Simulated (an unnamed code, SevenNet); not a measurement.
# Volume per atom of chalcopyrite CuInS2 at several levels of theory

No measured value is used here.

| level (code) | value (Å³/atom) |
|---|---|
| SevenNet-l3i5 | 21.73 |
| LDA (unnamed code) | 20.11 |
| BLYP (unnamed code) | … |
| PBE (unnamed code) | 21.84 |
| revPBE (unnamed code) | 22.43 |
| PBE-D3(BJ) (unnamed code) | 21.01 |
| rVV10 (unnamed code) | … |
| r²SCAN (unnamed code) | 21.21 |
| r²SCAN+rVV10 (unnamed code) | … |

### Question
Fill in the missing entries.

### Answer

- BLYP (unnamed code), value (Å³/atom): 23.29
- rVV10 (unnamed code), value (Å³/atom): 22.09
- r²SCAN+rVV10 (unnamed code), value (Å³/atom): 20.94

BLYP, PBE, revPBE, rVV10: the gap of the solid is closed in this run. Cutoffs differ between the levels. The unnamed code's density-functional and Hartree–Fock values are scalar-relativistic unless marked +SOC, with PAW data made under PBE.

Machine-learned potentials (SevenNet-l3i5) are trained on DFT data: a solid inside that data is no test of them.
